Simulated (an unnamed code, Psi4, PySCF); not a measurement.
Pair of molecules: CH4O (SMILES CO) (first 6 atoms) with CH4O (SMILES CO); geometry from B3LYP-D3(BJ)/def2-TZVP, rigid monomers moved along the line of their centres of mass till O2···H12 is 2.16 Å.
(charge 0, multiplicity 1):
```xyz
12

C      0.67965     0.15443    -0.06062
O     -0.51370     0.21170     0.72399
H      1.01781    -0.87471    -0.20692
H      1.44327     0.69474     0.49463
H      0.53995     0.63631    -1.03192
H     -1.21289    -0.27054     0.27076
C      0.52014     0.13572     4.43730
O      0.41894    -0.90020     3.47945
H      1.11872     0.98122     4.07564
H      1.01403    -0.27735     5.31724
H     -0.46184     0.51642     4.74351
H     -0.00630    -0.54213     2.68369
```

Interaction energies are E(AB) − E(A) − E(B) at the monomers' geometry in the complex; basis-set methods are counterpoise corrected.

Cores are frozen in the correlated methods.

Run with the unnamed code; Psi4 for SAPT; PySCF for the dispersion terms.

Problem. Estimate the interaction energy that r2SCAN-D3(BJ)/def2-TZVPPD returns for this input.

Solution. -5.3 kcal/mol
